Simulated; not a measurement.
Harmonic frequencies (cm⁻¹) at PBE0-D4/def2-TZVP from the program: 270, 422, 623, 704, 901, 920, 956, 971, 1059, 1124, 1221, 1233, 1332, 1390, 1643, 3105, 3241, 3317.

**Question.** Which molecule is it?
A. `OC1=C(F)C1`
B. `FC1=COC1`
C. `OCC#CF`
D. `FC1C=CO1`

**Answer.** D.

Wall times of runs on species here: PBE0-D4/def2-TZVP vibrational analysis (4 runs), 88 s to 2.1 min each. They ran on 2 threads of various Arm Neoverse and Intel Xeon processors. Shared hosts; development build.
